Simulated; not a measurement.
A run for the program: R-BHLYP/def2-TZVPPD on hydrogen isocyanide (SMILES [C-]#[NH+]). Files ending in .json are basis or fitting sets from the Basis Set Exchange.

Input:
```yaml
crystal:
  periodic: [false, false, false]
  atoms:
    - {symbol: C, position_ang: [-0.16911623, 0.29580944, -1.61664731]}
    - {symbol: N, position_ang: [-0.15244065, 0.26138366, -0.45398306]}
    - {symbol: H, position_ang: [-0.13826659, 0.23092218, 0.54681809]}
basis:
  gaussian:
    orbitals: def2-TZVPPD.json
hamiltonian:
  xc: {name: BHLYP}
scf: {lower_state_search: off}
```

Program output:

```
Functional definition: BHLYP
[...]
these checks for a lower state are left out or cut short: stability, starts, cluster_reference, orbital_swaps, neighbouring_geometries, increment
integrals: 0.01 GiB planned
481 factors; their error is unknown
mean field: 0.18 GiB planned
mean field evaluation 1: about -2538.9178 eV, gradient 3.5e1 eV
mean field evaluation 2: about -2539.0270 eV, gradient 3.3e1 eV
mean field evaluation 4: about -2541.1291 eV, gradient 8.8e-1 eV
mean field evaluation 8: about -2541.1533 eV, gradient 5.6e-3 eV
mean field -2541.15325963 eV, -93.3856598359 hartree, gradient 5.1e-6 eV, S^2 0.000000; 0 other end points of the search recorded, 0 dependent functions left out
reference -2541.15338189 eV, -93.3856643288 hartree; 7, 7 occupied and 84, 84 virtual orbitals, 481 factors
Total energy: -2541.15338189 eV, -93.3856643288 hartree
Checks for a lower state left out: stability, starts, cluster_reference, orbital_swaps, neighbouring_geometries, increment
```

The calculation finished and met its thresholds.

Cost: very roughly 0.4 core-seconds.
